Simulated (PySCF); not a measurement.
Match the calculated data to a structure.

All candidates are C4H9NO.

- Valence photoelectron: vertical ionisation energy: 8.30 eV [ΔSCF PBE0/def2-SVPD]
- Rotational structure: rotational constants A, B, C: 4.934, 4.650, 2.708 GHz [PBE0-D3(BJ)/def2-SVP]
- 13C NMR: chemical shifts (computed TMS as zero) by class: 70.7 (2 C), 48.5 (2 C) ppm [GIAO PBE0/pcSseg-1]
- Polarisability: 60.0 au [PBE0/def2-SVPD]
- XPS: C1s 291.4 (×2), C1s 291.9 (×2), N1s 404.8, O1s 538.2 eV [ΔSCF SCAN, pcX-2 on the ionised atom, pcseg-1 elsewhere, spin-free X2C]
- Dipole: 1.25 D [PBE0/def2-SVPD]

The electronic properties come from PySCF, for the isolated species, density fitting. Levels stand in brackets. One conformer (not necessarily the lowest) at the PBE0-D3(BJ)/def2-SVP geometry, without solvent, vibrations or thermal averaging. NMR classes are plain means over equivalent atoms (diastereotopic ones count apart unless rotation or inversion swaps them), as if these changed places fast.

Question: Which candidate is it?
A. `CCCNC=O`
B. `CCCC(N)=O`
C. `CC(=O)N(C)C`
D. `CCNC(C)=O`
E. `C1COCCN1`

Answer: E. It is `C1COCCN1`. Numbering: `[CH2:1]1[CH2:2][O:3][CH2:4][CH2:5][NH:6]1`. Its formula, C4H9NO, gives 1 degree of unsaturation: 1 ring and 0 π bonds in the structure found. 4 carbons fall into 2 classes; from least to most shielded: ring sp3 carbon bound to oxygen [C2/C4] (70.7 ppm, 2 C), ring sp3 carbon bound to nitrogen [C1/C5] (48.5 ppm, 2 C). The core levels belong to: C1s 291.4 eV, sp3 carbon bound to nitrogen [C1/C5]; C1s 291.9 eV, sp3 carbon bound to oxygen [C2/C4]; N1s 404.8 eV, secondary amine nitrogen [N6]; O1s 538.2 eV, cyclic ether oxygen [O3]. The first electron is taken from the HOMO, whose largest Löwdin shares are 0.42 on the secondary amine nitrogen, 0.13 on the cyclic ether oxygen and 0.09 on each of 2 atoms of one kind (sp3 carbon bound to nitrogen). The optimised geometry has point group Cs and is an asymmetric top.

The others, at the same levels:
- `CCCNC=O` fails: it has 4 carbon classes against 2; its computed 13C shifts are 161.0 (1 C), 42.3 (1 C), 23.8 (1 C), 12.5 (1 C) ppm, vertical ionisation energy is 9.59 eV (against 8.30 eV) and static isotropic polarisability is 62.2 au (against 60.0 au).
- `CCNC(C)=O` fails: it has 4 carbon classes against 2; its computed 13C shifts are 167.8 (1 C), 34.1 (1 C), 23.8 (1 C), 18.0 (1 C) ppm, vertical ionisation energy is 9.37 eV (against 8.30 eV) and static isotropic polarisability is 62.7 au (against 60.0 au).
- `CCCC(N)=O` fails: its computed core binding energies are C1s 290.5, C1s 290.6, C1s 290.9, C1s 293.8, N1s 406.0, O1s 536.9 eV, rotational constant A is 8.817 GHz (against 4.934 GHz) and smallest rotational constant is 1.573 GHz (against 2.708 GHz).
- `CC(=O)N(C)C` fails: its computed core binding energies are C1s 290.9, C1s 292.1 (×2), C1s 293.3, N1s 405.6, O1s 536.5 eV and smallest rotational constant is 2.107 GHz (against 2.708 GHz).

Each candidate is one conformer, not necessarily the lowest. The conformers computed, where there is a choice (atom-mapped SMILES and torsion angles):
- `[CH3:1][CH2:2][CH2:3][NH:4][CH:5]=[O:6]`: C1–C2–C3–N4 -62°, C2–C3–N4–C5 -79°, C3–N4–C5–O6 -1°
- `[CH3:1][CH2:2][NH:3][C:4]([CH3:5])=[O:6]`: C1–C2–N3–C4 99°, C2–N3–C4–C5 -175°
- `[CH3:1][CH2:2][CH2:3][C:4]([NH2:5])=[O:6]`: C1–C2–C3–C4 -176°, C2–C3–C4–N5 -171°, H–N5–C4–C3 1°, H–N5–C4–C3 -178°
- `[CH3:1][C:2](=[O:3])[N:4]([CH3:5])[CH3:6]`: C1–C2–N4–C5 1°

Time and hardware: 12 timed runs behind this (inputs of 15 atoms) needed 11 s to 2.8 min of wall time each (median 31 s), on one thread of AMD EPYC 9R45 or Arm Neoverse V1 (where recorded). Of these: PBE0/pcSseg-1 NMR shielding (3 runs), 11 to 21 s each; PBE0-D3(BJ)/def2-SVP geometry optimisation (3 runs), 15 to 69 s each; TDDFT PBE0/def2-SVPD (3 runs), 24 s to 2.8 min each. This isn't a like-for-like benchmark. Some hosts were shared with other jobs, which can slow a run.
